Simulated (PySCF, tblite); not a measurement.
# CH₄O: bond homolysis, part 4 of 4

tblite 0.8.0 and PySCF 2.14.0. Atoms count from 0. Earlier steps stand in the parts before.

## (35) Single point (CH₃O radical, C[O]): wavefunction

Geometry: PBE0-D3(BJ)/def2-SVP.

The job: settings as JSON, then the geometry in Å.

```
{"job": {"kind": "sp", "xc": "MP2", "basis": "ma-def2-TZVP", "grid": 2}, "charge": 0, "multiplicity": 2}
C     -0.317858     0.008072     0.012628
O      0.898540    -0.417251    -0.382677
H     -0.531971    -0.152207     1.090338
H     -1.051365    -0.628968    -0.538183
H     -0.554208     1.051844    -0.284397
```

Level: wavefunction single point, frozen core, gas phase.

Standard output:

```text
final grid: 38536 points
cycle   1  E = -114.3080685905  dE =  5.999e-02  |g| = 4.399e-01  |ddm| = 9.693e-01
cycle   2  E = -114.3954034591  dE = -8.733e-02  |g| = 3.720e-01  |ddm| = 4.079e-01
cycle   3  E = -114.4500846608  dE = -5.468e-02  |g| = 9.194e-02  |ddm| = 1.823e-01
cycle   4  E = -114.4648569473  dE = -1.477e-02  |g| = 4.078e-02  |ddm| = 9.891e-02
cycle   5  E = -114.4685455456  dE = -3.689e-03  |g| = 1.451e-02  |ddm| = 5.835e-02
cycle   6  E = -114.4688765387  dE = -3.310e-04  |g| = 6.491e-03  |ddm| = 1.664e-02
cycle   7  E = -114.4689325634  dE = -5.602e-05  |g| = 2.005e-03  |ddm| = 8.847e-03
cycle   8  E = -114.4689396568  dE = -7.093e-06  |g| = 9.009e-04  |ddm| = 3.654e-03
cycle   9  E = -114.4689414724  dE = -1.816e-06  |g| = 3.956e-04  |ddm| = 1.845e-03
cycle  10  E = -114.4689419173  dE = -4.449e-07  |g| = 1.863e-04  |ddm| = 9.201e-04
cycle  11  E = -114.4689420264  dE = -1.091e-07  |g| = 1.045e-04  |ddm| = 3.976e-04
cycle  12  E = -114.4689420689  dE = -4.252e-08  |g| = 5.068e-05  |ddm| = 2.705e-04
cycle  13  E = -114.4689420800  dE = -1.108e-08  |g| = 3.848e-05  |ddm| = 1.209e-04
cycle  14  E = -114.4689420869  dE = -6.950e-09  |g| = 3.572e-05  |ddm| = 8.128e-05
converged SCF energy = -114.4689420869
E(HF, exact integrals) = -114.4689698313
E(MP2) = -114.8291587978
```

It took 2.3 s on 1 thread of Arm Neoverse V1, shared host.

## (36) Single point (H radical): wavefunction

Geometry: atom.

The job: settings as JSON, then the geometry in Å.

```
{"job": {"kind": "sp", "xc": "MP2", "basis": "ma-def2-TZVP", "grid": 2}, "charge": 0, "multiplicity": 2}
H      0.000000     0.000000     0.000000
```

With the program's defaults for keys left out, this is: wavefunction single point, frozen core, gas phase.

Standard output:

```text
final grid: 5376 points
cycle   1  E = -0.4906045571  dE = -1.680e-01  |g| = 7.206e-02  |ddm| = 4.060e-01
cycle   2  E = -0.4984224659  dE = -7.818e-03  |g| = 2.799e-02  |ddm| = 1.456e-01
cycle   3  E = -0.4998097920  dE = -1.387e-03  |g| = 1.957e-04  |ddm| = 9.027e-02
cycle   4  E = -0.4998098319  dE = -3.987e-08  |g| = 2.580e-05  |ddm| = 4.034e-04
cycle   5  E = -0.4998098322  dE = -3.155e-10  |g| = 2.727e-08  |ddm| = 4.123e-05
converged SCF energy = -0.4998098322
E(HF, exact integrals) = -0.4998098322
```

It took 0.03 s on 1 thread of Arm Neoverse V1, shared host.

## (37) Single point (CH3O radical, [CH2]O): wavefunction

Geometry: PBE0-D3(BJ)/def2-SVP.

The job: settings as JSON, then the geometry in Å.

```
{"job": {"kind": "sp", "xc": "MP2", "basis": "ma-def2-TZVP", "grid": 2}, "charge": 0, "multiplicity": 2}
C     -0.306945    -0.002479    -0.060085
O      0.877382    -0.466023    -0.520631
H     -1.151739    -0.659955    -0.273490
H     -0.462203     1.078847     0.024738
H      1.563076     0.186361    -0.346178
```

With the program's defaults for keys left out, this is: wavefunction single point, frozen core, gas phase.

Standard output:

```text
final grid: 38536 points
cycle   1  E = -114.4144959652  dE =  8.527e-02  |g| = 3.131e-01  |ddm| = 1.059e+00
cycle   2  E = -114.4541017235  dE = -3.961e-02  |g| = 1.633e-01  |ddm| = 2.659e-01
cycle   3  E = -114.4642484436  dE = -1.015e-02  |g| = 4.323e-02  |ddm| = 8.627e-02
cycle   4  E = -114.4658284864  dE = -1.580e-03  |g| = 1.530e-02  |ddm| = 4.683e-02
cycle   5  E = -114.4662004588  dE = -3.720e-04  |g| = 7.844e-03  |ddm| = 2.550e-02
cycle   6  E = -114.4663296148  dE = -1.292e-04  |g| = 3.337e-03  |ddm| = 1.736e-02
cycle   7  E = -114.4663524385  dE = -2.282e-05  |g| = 1.309e-03  |ddm| = 7.728e-03
cycle   8  E = -114.4663556614  dE = -3.223e-06  |g| = 4.570e-04  |ddm| = 2.837e-03
cycle   9  E = -114.4663560481  dE = -3.867e-07  |g| = 1.292e-04  |ddm| = 1.206e-03
cycle  10  E = -114.4663560775  dE = -2.936e-08  |g| = 5.188e-05  |ddm| = 3.117e-04
cycle  11  E = -114.4663560829  dE = -5.413e-09  |g| = 1.761e-05  |ddm| = 1.311e-04
converged SCF energy = -114.4663560829
E(HF, exact integrals) = -114.4663893648
E(MP2) = -114.8500898550
```

It took 1.7 s on 1 thread of Arm Neoverse V1, shared host.

## (38) Bond homolysis: MP2/ma-def2-TZVP

This step combines the energies above: geometries from PBE0-D3(BJ)/def2-SVP, zero-point and thermal terms from PBE0-D3(BJ)/def2-SVP.

The job: settings as JSON, then the geometry in Å.

```
{"job": {"kind": "bd", "cap": 8, "geom": {"xc": "PBE0", "basis": "def2-SVP", "d3": "d3bj", "grid": 1}, "hess": 1, "level": {"xc": "MP2", "basis": "ma-def2-TZVP"}}, "charge": 0, "multiplicity": 1}
C     -0.341602    -0.008036     0.007169
O      0.928954    -0.404717    -0.417888
H     -0.497537    -0.128995     1.097672
H     -1.079888    -0.647119    -0.500059
H     -0.583004     1.041702    -0.253569
H      1.579417     0.149442     0.022940
```

Output (the driver's rows laid out field by field):

```text
homolysis bond by bond, MP2/ma-def2-TZVP // PBE0-D3(BJ)/def2-SVP

row 1
  atoms                   0 1
  elements                C O
  length                  1.3973
  fragments               formula CH3, charge 0, multiplicity 2, smiles [CH3], kept yes, pieces 1, point_group D3h, largest_spin C 1.16; formula HO, charge 0, multiplicity 2, smiles [OH], kept yes, pieces 1, point_group Cinfv, largest_spin O 1.045
  electronic              426.97
  zero_kelvin             391.77
  enthalpy                399.92
  free_energy             357.55

row 2
  atoms                   1 5
  elements                O H
  length                  0.9615
  fragments               formula CH3O, charge 0, multiplicity 2, smiles C[O], kept yes, pieces 1, point_group Cs, largest_spin O 0.991; formula H, charge 0, multiplicity 2, smiles [H], kept yes, pieces 1
  electronic              471.91
  zero_kelvin             432.37
  enthalpy                437.84
  free_energy             403.81

row 3
  atoms                   0 2
  elements                C H
  length                  1.1082
  fragments               formula CH3O, charge 0, multiplicity 2, smiles [CH2]O, kept yes, pieces 1, point_group C1, largest_spin C 1.001; formula H, charge 0, multiplicity 2, smiles [H], kept yes, pieces 1
  electronic              416.95
  zero_kelvin             380.42
  enthalpy                386.69
  free_energy             351.74
```

Run time: 5.9 s. Hardware: 1 thread of Arm Neoverse V1, shared host.

Dissociation energies (kJ/mol, gas phase, 298 K for the thermal columns):

| bond | fragments | electronic | enthalpy | free energy |
| --- | --- | --- | --- | --- |
| C0–O1 | [CH3] + [OH] | 427.0 | 399.9 | 357.6 |
| O1–H5 | C[O] + [H] | 471.9 | 437.8 | 403.8 |
| C0–H2 | [CH2]O + [H] | 416.9 | 386.7 | 351.7 |

## (39) Single point (CH₄O): HF/ma-def2-TZVP

Geometry: PBE0-D3(BJ)/def2-SVP.

The job: settings as JSON, then the geometry in Å.

```
{"job": {"kind": "sp", "xc": "HF", "basis": "ma-def2-TZVP", "grid": 2}, "charge": 0, "multiplicity": 1}
C     -0.341602    -0.008036     0.007169
O      0.928954    -0.404717    -0.417888
H     -0.497537    -0.128995     1.097672
H     -1.079888    -0.647119    -0.500059
H     -0.583004     1.041702    -0.253569
H      1.579417     0.149442     0.022940
```

Standard output:

```text
final grid: 43904 points
cycle   1  E = -115.0456326249  dE =  6.669e-02  |g| = 4.706e-01  |ddm| = 1.421e+00
cycle   2  E = -115.0801909681  dE = -3.456e-02  |g| = 2.672e-01  |ddm| = 3.608e-01
cycle   3  E = -115.0918989761  dE = -1.171e-02  |g| = 3.984e-02  |ddm| = 1.238e-01
cycle   4  E = -115.0923021292  dE = -4.032e-04  |g| = 8.825e-03  |ddm| = 3.137e-02
cycle   5  E = -115.0923274590  dE = -2.533e-05  |g| = 2.170e-03  |ddm| = 8.818e-03
cycle   6  E = -115.0923292898  dE = -1.831e-06  |g| = 6.269e-04  |ddm| = 2.707e-03
cycle   7  E = -115.0923294807  dE = -1.910e-07  |g| = 1.463e-04  |ddm| = 9.627e-04
cycle   8  E = -115.0923294944  dE = -1.370e-08  |g| = 2.517e-05  |ddm| = 2.473e-04
cycle   9  E = -115.0923294948  dE = -3.915e-10  |g| = 4.736e-06  |ddm| = 4.014e-05
converged SCF energy = -115.0923294948
```

It took 0.27 s on 1 thread of Arm Neoverse V1, shared host.

## (40) Single point (CH₃ radical): HF/ma-def2-TZVP

Geometry: PBE0-D3(BJ)/def2-SVP.

The job: settings as JSON, then the geometry in Å.

```
{"job": {"kind": "sp", "xc": "HF", "basis": "ma-def2-TZVP", "grid": 2}, "charge": 0, "multiplicity": 2}
C     -0.620554     0.066859     0.076469
H     -0.393846    -0.147338     1.121296
H     -0.991623    -0.725332    -0.574489
H     -0.475609     1.073155    -0.317704
```

Standard output:

```text
final grid: 27328 points
cycle   1  E = -39.5583734605  dE = -2.549e-01  |g| = 1.449e-01  |ddm| = 7.795e-01
cycle   2  E = -39.5744595420  dE = -1.609e-02  |g| = 5.387e-02  |ddm| = 1.185e-01
cycle   3  E = -39.5764576944  dE = -1.998e-03  |g| = 1.952e-02  |ddm| = 4.220e-02
cycle   4  E = -39.5769622577  dE = -5.046e-04  |g| = 8.681e-03  |ddm| = 2.324e-02
cycle   5  E = -39.5771245065  dE = -1.622e-04  |g| = 2.939e-03  |ddm| = 1.838e-02
cycle   6  E = -39.5771440374  dE = -1.953e-05  |g| = 6.798e-04  |ddm| = 7.466e-03
cycle   7  E = -39.5771449825  dE = -9.451e-07  |g| = 1.740e-04  |ddm| = 1.534e-03
cycle   8  E = -39.5771450420  dE = -5.951e-08  |g| = 2.626e-05  |ddm| = 4.520e-04
cycle   9  E = -39.5771450430  dE = -9.932e-10  |g| = 5.554e-06  |ddm| = 5.063e-05
converged SCF energy = -39.5771450430
```

Wall time 0.14 s (1 thread of Arm Neoverse V1, shared host).

## (41) Single point (HO radical): HF/ma-def2-TZVP

Geometry: PBE0-D3(BJ)/def2-SVP.

The job: settings as JSON, then the geometry in Å.

```
{"job": {"kind": "sp", "xc": "HF", "basis": "ma-def2-TZVP", "grid": 2}, "charge": 0, "multiplicity": 2}
O      0.937037    -0.418433    -0.436854
H      1.576959     0.165715     0.013607
```

Standard output:

```text
final grid: 16584 points
cycle   1  E = -75.4049194864  dE = -3.550e-01  |g| = 1.963e-01  |ddm| = 6.097e-01
cycle   2  E = -75.4209348837  dE = -1.602e-02  |g| = 4.551e-02  |ddm| = 1.102e-01
cycle   3  E = -75.4221124897  dE = -1.178e-03  |g| = 1.759e-02  |ddm| = 2.738e-02
cycle   4  E = -75.4223705988  dE = -2.581e-04  |g| = 7.780e-03  |ddm| = 1.596e-02
cycle   5  E = -75.4224244453  dE = -5.385e-05  |g| = 3.799e-03  |ddm| = 6.400e-03
cycle   6  E = -75.4224471393  dE = -2.269e-05  |g| = 1.412e-03  |ddm| = 5.885e-03
cycle   7  E = -75.4224512805  dE = -4.141e-06  |g| = 4.734e-04  |ddm| = 2.994e-03
cycle   8  E = -75.4224517609  dE = -4.804e-07  |g| = 1.076e-04  |ddm| = 1.263e-03
cycle   9  E = -75.4224517793  dE = -1.834e-08  |g| = 3.056e-05  |ddm| = 1.816e-04
cycle  10  E = -75.4224517808  dE = -1.475e-09  |g| = 5.046e-06  |ddm| = 5.370e-05
converged SCF energy = -75.4224517808
```

Wall time 0.09 s (1 thread of Arm Neoverse V1, shared host).

## (42) Single point (CH₃O radical, C[O]): HF/ma-def2-TZVP

Geometry: PBE0-D3(BJ)/def2-SVP.

The job: settings as JSON, then the geometry in Å.

```
{"job": {"kind": "sp", "xc": "HF", "basis": "ma-def2-TZVP", "grid": 2}, "charge": 0, "multiplicity": 2}
C     -0.317858     0.008072     0.012628
O      0.898540    -0.417251    -0.382677
H     -0.531971    -0.152207     1.090338
H     -1.051365    -0.628968    -0.538183
H     -0.554208     1.051844    -0.284397
```

Standard output:

```text
final grid: 38536 points
cycle   1  E = -114.3080685905  dE =  5.999e-02  |g| = 4.399e-01  |ddm| = 9.693e-01
cycle   2  E = -114.3954034591  dE = -8.733e-02  |g| = 3.720e-01  |ddm| = 4.079e-01
cycle   3  E = -114.4500846608  dE = -5.468e-02  |g| = 9.194e-02  |ddm| = 1.823e-01
cycle   4  E = -114.4648569473  dE = -1.477e-02  |g| = 4.078e-02  |ddm| = 9.891e-02
cycle   5  E = -114.4685455456  dE = -3.689e-03  |g| = 1.451e-02  |ddm| = 5.835e-02
cycle   6  E = -114.4688765387  dE = -3.310e-04  |g| = 6.491e-03  |ddm| = 1.664e-02
cycle   7  E = -114.4689325634  dE = -5.602e-05  |g| = 2.005e-03  |ddm| = 8.847e-03
cycle   8  E = -114.4689396568  dE = -7.093e-06  |g| = 9.009e-04  |ddm| = 3.654e-03
cycle   9  E = -114.4689414724  dE = -1.816e-06  |g| = 3.956e-04  |ddm| = 1.845e-03
cycle  10  E = -114.4689419173  dE = -4.449e-07  |g| = 1.863e-04  |ddm| = 9.201e-04
cycle  11  E = -114.4689420264  dE = -1.091e-07  |g| = 1.045e-04  |ddm| = 3.976e-04
cycle  12  E = -114.4689420689  dE = -4.252e-08  |g| = 5.068e-05  |ddm| = 2.705e-04
cycle  13  E = -114.4689420800  dE = -1.108e-08  |g| = 3.848e-05  |ddm| = 1.209e-04
cycle  14  E = -114.4689420869  dE = -6.950e-09  |g| = 3.572e-05  |ddm| = 8.128e-05
converged SCF energy = -114.4689420869
```

It took 0.47 s on 1 thread of Arm Neoverse V1, shared host.

## (43) Single point (H radical): HF/ma-def2-TZVP

Geometry: atom.

The job: settings as JSON, then the geometry in Å.

```
{"job": {"kind": "sp", "xc": "HF", "basis": "ma-def2-TZVP", "grid": 2}, "charge": 0, "multiplicity": 2}
H      0.000000     0.000000     0.000000
```

Standard output:

```text
final grid: 5376 points
cycle   1  E = -0.4906045571  dE = -1.680e-01  |g| = 7.206e-02  |ddm| = 4.060e-01
cycle   2  E = -0.4984224659  dE = -7.818e-03  |g| = 2.799e-02  |ddm| = 1.456e-01
cycle   3  E = -0.4998097920  dE = -1.387e-03  |g| = 1.957e-04  |ddm| = 9.027e-02
cycle   4  E = -0.4998098319  dE = -3.987e-08  |g| = 2.580e-05  |ddm| = 4.034e-04
cycle   5  E = -0.4998098322  dE = -3.155e-10  |g| = 2.727e-08  |ddm| = 4.123e-05
converged SCF energy = -0.4998098322
```

Run time: 0.02 s. Hardware: 1 thread of Arm Neoverse V1, shared host.

## (44) Single point (CH₃O radical, [CH2]O): HF/ma-def2-TZVP

Geometry: PBE0-D3(BJ)/def2-SVP.

The job: settings as JSON, then the geometry in Å.

```
{"job": {"kind": "sp", "xc": "HF", "basis": "ma-def2-TZVP", "grid": 2}, "charge": 0, "multiplicity": 2}
C     -0.306945    -0.002479    -0.060085
O      0.877382    -0.466023    -0.520631
H     -1.151739    -0.659955    -0.273490
H     -0.462203     1.078847     0.024738
H      1.563076     0.186361    -0.346178
```

Standard output:

```text
final grid: 38536 points
cycle   1  E = -114.4144959652  dE =  8.527e-02  |g| = 3.131e-01  |ddm| = 1.059e+00
cycle   2  E = -114.4541017235  dE = -3.961e-02  |g| = 1.633e-01  |ddm| = 2.659e-01
cycle   3  E = -114.4642484436  dE = -1.015e-02  |g| = 4.323e-02  |ddm| = 8.627e-02
cycle   4  E = -114.4658284864  dE = -1.580e-03  |g| = 1.530e-02  |ddm| = 4.683e-02
cycle   5  E = -114.4662004588  dE = -3.720e-04  |g| = 7.844e-03  |ddm| = 2.550e-02
cycle   6  E = -114.4663296148  dE = -1.292e-04  |g| = 3.337e-03  |ddm| = 1.736e-02
cycle   7  E = -114.4663524385  dE = -2.282e-05  |g| = 1.309e-03  |ddm| = 7.728e-03
cycle   8  E = -114.4663556614  dE = -3.223e-06  |g| = 4.570e-04  |ddm| = 2.837e-03
cycle   9  E = -114.4663560481  dE = -3.867e-07  |g| = 1.292e-04  |ddm| = 1.206e-03
cycle  10  E = -114.4663560775  dE = -2.936e-08  |g| = 5.188e-05  |ddm| = 3.117e-04
cycle  11  E = -114.4663560829  dE = -5.413e-09  |g| = 1.761e-05  |ddm| = 1.311e-04
converged SCF energy = -114.4663560829
```

Run time: 0.41 s. Hardware: 1 thread of Arm Neoverse V1, shared host.

## (45) Bond homolysis: HF/ma-def2-TZVP

This step combines the energies above: geometries from PBE0-D3(BJ)/def2-SVP, zero-point and thermal terms from PBE0-D3(BJ)/def2-SVP.

The job: settings as JSON, then the geometry in Å.

```
{"job": {"kind": "bd", "cap": 8, "geom": {"xc": "PBE0", "basis": "def2-SVP", "d3": "d3bj", "grid": 1}, "hess": 1, "level": {"xc": "HF", "basis": "ma-def2-TZVP"}}, "charge": 0, "multiplicity": 1}
C     -0.341602    -0.008036     0.007169
O      0.928954    -0.404717    -0.417888
H     -0.497537    -0.128995     1.097672
H     -1.079888    -0.647119    -0.500059
H     -0.583004     1.041702    -0.253569
H      1.579417     0.149442     0.022940
```

Output (the driver's rows laid out field by field):

```text
homolysis bond by bond, HF/ma-def2-TZVP // PBE0-D3(BJ)/def2-SVP

row 1
  atoms                   0 1
  elements                C O
  length                  1.3973
  fragments               formula CH3, charge 0, multiplicity 2, smiles [CH3], kept yes, pieces 1, point_group D3h, largest_spin C 1.16; formula HO, charge 0, multiplicity 2, smiles [OH], kept yes, pieces 1, point_group Cinfv, largest_spin O 1.045
  electronic              243.47
  zero_kelvin             208.27
  enthalpy                216.42
  free_energy             174.05

row 2
  atoms                   1 5
  elements                O H
  length                  0.9615
  fragments               formula CH3O, charge 0, multiplicity 2, smiles C[O], kept yes, pieces 1, point_group Cs, largest_spin O 0.991; formula H, charge 0, multiplicity 2, smiles [H], kept yes, pieces 1
  electronic              324.45
  zero_kelvin             284.92
  enthalpy                290.39
  free_energy             256.36

row 3
  atoms                   0 2
  elements                C H
  length                  1.1082
  fragments               formula CH3O, charge 0, multiplicity 2, smiles [CH2]O, kept yes, pieces 1, point_group C1, largest_spin C 1.001; formula H, charge 0, multiplicity 2, smiles [H], kept yes, pieces 1
  electronic              331.24
  zero_kelvin             294.71
  enthalpy                300.98
  free_energy             266.03
```

Run time: 1.6 s. Hardware: 1 thread of Arm Neoverse V1, shared host.

Dissociation energies (kJ/mol, gas phase, 298 K for the thermal columns):

```csv
bond,fragments,electronic,enthalpy,free energy
C0–O1,[CH3] + [OH],243.5,216.4,174.1
O1–H5,C[O] + [H],324.4,290.4,256.4
C0–H2,[CH2]O + [H],331.2,301.0,266.0
```

## (46) What came out

This closing draws on all 4 parts.

| quantity | value |
| --- | --- |
| strongest single infrared mode (GFN2-xTB) | 374 cm⁻¹, 152 km/mol |
| zero-point energy (GFN2-xTB) | 31.2 kcal/mol |
| point group | Cs |
| rotational constants (main isotopes) | 127.49, 25.25, 24.36 GHz |
| bond enthalpy (ΔH), C0–O1 (wB97X-D3(BJ)/def2-TZVP) | 380.5 kJ/mol |
| bond enthalpy (ΔH), O1–H5 (wB97X-D3(BJ)/def2-TZVP) | 416.0 kJ/mol |
| bond enthalpy (ΔH), C0–H2 (wB97X-D3(BJ)/def2-TZVP) | 393.5 kJ/mol |
| bond enthalpy (ΔH), C0–O1 (CCSD(T)/ma-def2-TZVP) | 370.8 kJ/mol |
| bond enthalpy (ΔH), O1–H5 (CCSD(T)/ma-def2-TZVP) | 417.8 kJ/mol |
| bond enthalpy (ΔH), C0–O1 (MP2/ma-def2-TZVP) | 399.9 kJ/mol |
| bond enthalpy (ΔH), O1–H5 (MP2/ma-def2-TZVP) | 437.8 kJ/mol |
| bond enthalpy (ΔH), C0–O1 (HF/ma-def2-TZVP) | 216.4 kJ/mol |
| bond enthalpy (ΔH), O1–H5 (HF/ma-def2-TZVP) | 290.4 kJ/mol |

In words: All 12 modes are real, so the xTB geometry is a minimum. The strongest single mode, at 374 cm⁻¹, moves mainly H5. GFN2-xTB is a fitted tight-binding method: band positions and strengths are rough. Its intensities can rank the bands wrongly. Over 2 steps the energy fell by 0.016 eV; of the close pairs, C0–H4 changed most, 1.095 to 1.108 Å (PBE0/def2-SVP). At wB97X-D3(BJ)/def2-TZVP the bond enthalpy (ΔH) runs from 380.5 kJ/mol (C0–O1) to 416.0 kJ/mol (O1–H5). At CCSD(T)/ma-def2-TZVP the bond enthalpy (ΔH) runs from 370.8 kJ/mol (C0–O1) to 417.8 kJ/mol (O1–H5). At MP2/ma-def2-TZVP the bond enthalpy (ΔH) runs from 386.7 kJ/mol (C0–H2) to 437.8 kJ/mol (O1–H5). At HF/ma-def2-TZVP the bond enthalpy (ΔH) runs from 216.4 kJ/mol (C0–O1) to 301.0 kJ/mol (C0–H2). Hartree-Fock lacks correlation, so its bond and fragment energies are far off.
